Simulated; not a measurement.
**Nudged elastic band run: CH5OSi, charge +1**

The input (input.yaml):

```yaml
crystal:
  periodic: [false, false, false]
  atoms:
    - { symbol: O, position_ang: [-1.240934, 0.20954, -1.319659] }
    - { symbol: C, position_ang: [-0.206077, 0.574988, -0.693594] }
    - { symbol: Si, position_ang: [0.615862, -0.314735, 0.84045] }
    - { symbol: H, position_ang: [-1.672393, -0.610449, -0.994036] }
    - { symbol: H, position_ang: [0.209768, 1.501081, -1.126926] }
    - { symbol: H, position_ang: [0.571259, 0.745363, 1.875596] }
    - { symbol: H, position_ang: [1.975272, -0.616473, 0.331932] }
    - { symbol: H, position_ang: [-0.252766, -1.489314, 1.086227] }
total_charge: 1
basis:
  gaussian: { orbitals: def2-SVPD }
hamiltonian:
  xc: b3lyp
neb:
  order_check: false
  images: 5
  f_tol: 0.03
  max_iterations: 60
  spring: 0.1
  final_atoms:
    - { symbol: O, position_ang: [-0.82522019, 0.48715557, -1.18181749] }
    - { symbol: C, position_ang: [0.31166166, 0.8802181, -0.49284061] }
    - { symbol: Si, position_ang: [0.6995577, -0.35449106, 0.95020978] }
    - { symbol: H, position_ang: [-1.39041606, -0.31453205, -0.98950554] }
    - { symbol: H, position_ang: [-1.1225318, 1.0406781, -1.94135974] }
    - { symbol: H, position_ang: [0.6409829, 0.51463187, 2.15014559] }
    - { symbol: H, position_ang: [2.05314176, -0.85049342, 0.6032388] }
    - { symbol: H, position_ang: [-0.36718497, -1.40316611, 0.90191921] }
  initial_path:
    images:
      - { positions_ang: [[-1.240934, 0.20954, -1.319659], [-0.206077, 0.574988, -0.693594], [0.615862, -0.314735, 0.84045], [-1.672393, -0.610449, -0.994036], [0.209768, 1.501081, -1.126926], [0.571259, 0.745363, 1.875596], [1.975272, -0.616473, 0.331932], [-0.252766, -1.489314, 1.086227]] }
      - { positions_ang: [[-1.17312013, 0.25697926, -1.30129115], [-0.14939824, 0.59303682, -0.65549324], [0.63308851, -0.33347566, 0.87424804], [-1.63051208, -0.55950468, -1.00479328], [0.01998607, 1.4636238, -1.26605524], [0.58207904, 0.71290922, 1.91133168], [1.98084918, -0.6481252, 0.36586778], [-0.26298135, -1.48544258, 1.07617541]] }
      - { positions_ang: [[-1.10530626, 0.30441852, -1.28292329], [-0.09271948, 0.61108564, -0.61739248], [0.65031503, -0.35221632, 0.90804608], [-1.58863116, -0.50856035, -1.01555056], [-0.16979586, 1.42616661, -1.40518448], [0.59289908, 0.68045545, 1.94706736], [1.98642636, -0.6797774, 0.39980357], [-0.27319671, -1.48157115, 1.06612381]] }
      - { positions_ang: [[-1.03749239, 0.35185778, -1.26455544], [-0.03604071, 0.62913446, -0.57929172], [0.66754154, -0.37095697, 0.94184412], [-1.54675024, -0.45761603, -1.02630784], [-0.35957779, 1.38870941, -1.54431372], [0.60371912, 0.64800167, 1.98280304], [1.99200354, -0.71142959, 0.43373935], [-0.28341206, -1.47769973, 1.05607222]] }
      - { positions_ang: [[-0.96673499, 0.39695704, -1.23697612], [0.07986008, 0.71282901, -0.55047468], [0.67821359, -0.36546833, 0.94463268], [-1.49463885, -0.40992137, -1.01404041], [-0.61389579, 1.27269897, -1.6766624], [0.61614038, 0.60354507, 2.03858389], [2.01238294, -0.7577842, 0.49023917], [-0.31133637, -1.45285519, 1.00468788]] }
      - { positions_ang: [[-0.89597759, 0.44205631, -1.20939681], [0.19576087, 0.79652355, -0.52165765], [0.68888565, -0.3599797, 0.94742123], [-1.44252745, -0.36222671, -1.00177297], [-0.8682138, 1.15668853, -1.80901107], [0.62856164, 0.55908847, 2.09436474], [2.03276235, -0.80413881, 0.54673898], [-0.33926067, -1.42801065, 0.95330354]] }
      - { positions_ang: [[-0.82522019, 0.48715557, -1.18181749], [0.31166166, 0.8802181, -0.49284061], [0.6995577, -0.35449106, 0.95020978], [-1.39041606, -0.31453205, -0.98950554], [-1.1225318, 1.0406781, -1.94135974], [0.6409829, 0.51463187, 2.15014559], [2.05314176, -0.85049342, 0.6032388], [-0.36718497, -1.40316611, 0.90191921]] }
```

Run as:

```bash
$ dft run input.yaml --threads 2 --pin off --max-ram 3072MiB --backend cpu --events-out ev --progress --plain --runs-dir out
```

Output, in part (warnings, iteration lines, the closing report on the highest movable image, with atoms numbered from 0; the dipole of an ion depends on the origin):

```
NEB end point (image 0): max|allowed force component| = 3.546e-3 eV/Å (the criterion of neb.relax_end_points is 1.000e-2)
NEB end point (image 6): max|allowed force component| = 1.348e-2 eV/Å (the criterion of neb.relax_end_points is 1.000e-2)
NEB iter   1: max|band force component| = 4.938e0 eV/Å  barrier→ = 4.9239 eV  barrier← = 1.2798 eV  Δτ_max = 0.1350 Å  (193 SCF iters)
NEB iter   2: max|band force component| = 2.199e0 eV/Å  barrier→ = 4.7145 eV  barrier← = 1.0703 eV  Δτ_max = 0.0995 Å  (176 SCF iters)
NEB iter   3: max|band force component| = 3.885e-1 eV/Å  barrier→ = 4.6463 eV  barrier← = 1.0022 eV  CI = image 4  Δτ_max = 0.0876 Å  (158 SCF iters)
NEB iter   4: max|band force component| = 4.131e-1 eV/Å  barrier→ = 4.6396 eV  barrier← = 0.9955 eV  CI = image 4  Δτ_max = 0.0339 Å  (162 SCF iters)
NEB iter   5: max|band force component| = 1.220e-1 eV/Å  barrier→ = 4.6344 eV  barrier← = 0.9903 eV  CI = image 4  Δτ_max = 0.0282 Å  (163 SCF iters)
NEB iter   6: max|band force component| = 7.507e-2 eV/Å  barrier→ = 4.6329 eV  barrier← = 0.9888 eV  CI = image 4  Δτ_max = 0.0399 Å  (166 SCF iters)
NEB iter   7: max|band force component| = 1.928e-1 eV/Å  barrier→ = 4.6323 eV  barrier← = 0.9881 eV  CI = image 4  Δτ_max = 0.0132 Å  (164 SCF iters)
NEB iter   8: max|band force component| = 3.978e-2 eV/Å  barrier→ = 4.6322 eV  barrier← = 0.9880 eV  CI = image 4  Δτ_max = 0.0028 Å  (167 SCF iters)
NEB iter   9: max|band force component| = 3.907e-3 eV/Å  barrier→ = 4.6322 eV  barrier← = 0.9880 eV  CI = image 4  Δτ_max = 0.0000 Å  (282 SCF iters)
Total energy: -11025.45423761 eV, -405.1779699110 hartree
Atom 0 at    -1.005406     0.372748    -1.244118 Å, force    -0.002420    -0.000120    -0.002303 eV/Å
Atom 1 at     0.112171     0.722016    -0.531839 Å, force     0.002663    -0.000680     0.002943 eV/Å
Atom 2 at     0.703307    -0.362050     0.961496 Å, force    -0.000298    -0.000671     0.000247 eV/Å
Atom 3 at    -1.651633    -0.395709    -1.160384 Å, force     0.000769     0.000115     0.000800 eV/Å
Atom 4 at    -0.613502     1.291936    -1.700852 Å, force    -0.000220    -0.000275     0.000227 eV/Å
Atom 5 at     0.663076     0.605447     2.085007 Å, force    -0.000259     0.000775    -0.000492 eV/Å
Atom 6 at     2.069185    -0.756298     0.538294 Å, force     0.000030     0.000394    -0.000613 eV/Å
Atom 7 at    -0.277208    -1.478090     1.052387 Å, force    -0.000265     0.000462    -0.000809 eV/Å
Dipole moment:    -0.549912    -0.068671    -0.443838 e Å
```

The run converged. Neighbouring images differ by up to 2.1 eV, so the band resolves the path poorly. Another band between the same ends (5 images) ends at a top of the same energy, where a vibrational analysis finds 1 clearly imaginary mode. The orbitals stay closed-shell, which can raise the energy where a bond breaks towards radicals; this wasn't checked here.

Final band (atoms are numbered from 1 in the order of the input):

| image | path coordinate (Å) | energy (eV) | C2–H5 (Å) | O1–H5 (Å) |
| --- | --- | --- | --- | --- |
| 0 | 0.00 | 0.00 | 1.10 | 1.95 |
| 1 | 0.35 | 0.11 | 1.11 | 1.88 |
| 2 | 0.70 | 0.90 | 1.12 | 1.67 |
| 3 | 1.06 | 3.00 | 1.22 | 1.38 |
| 4 | 1.43 | 4.63 | 1.49 | 1.10 |
| 5 | 1.91 | 3.78 | 1.90 | 0.98 |
| 6 | 2.39 | 3.64 | 2.04 | 0.99 |

Run time: 94 s on 2 threads of Arm Neoverse V1, with other jobs on the host, peak memory 0.18 GiB.
